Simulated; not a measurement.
Input file:

```yaml
crystal:
  periodic: [false, false, false]
  atoms:
    - {symbol: Al, position_ang: [0.000000, 1.003938, 1.483451]}
    - {symbol: P, position_ang: [0.000000, -1.182613, 0.896493]}
    - {symbol: Ga, position_ang: [0.000000, 0.110828, -0.971553]}
    - {symbol: H, position_ang: [0.000000, 1.800570, -0.053547]}
basis:
  gaussian: {orbitals: cc-pVDZ}
total_charge: 1
magnetization: {spin_polarized: false, initial_magnetization: 3}
hamiltonian: {xc: pbe}
correlation: {method: sc_nevpt2, electrons: outside_noble_gas, active_space: {window: {electrons: 5, orbitals: 5}}}
scf: {lower_state_search: off}
```

```sh
$ dft run in.yaml --threads 1 --pin off --events-out ev --progress --plain --max-ram 2393MiB
```

(1) One thing in this input was set wrong on purpose, beside settings that are merely unusual. What is the gravest fault, and what does the program do?

Results:

(1) Active space on a functional. How the run ends: refused.
```
Error: invalid value for `correlation.active_space`: it starts from restricted Hartree–Fock orbitals; set hamiltonian.xc: hf without magnetization.spin_polarized
```

The run behind this (4 atoms in its input) lasted 0.03 s of wall time on one thread of Arm Neoverse V2. The host was shared with other jobs. The program was a development build.
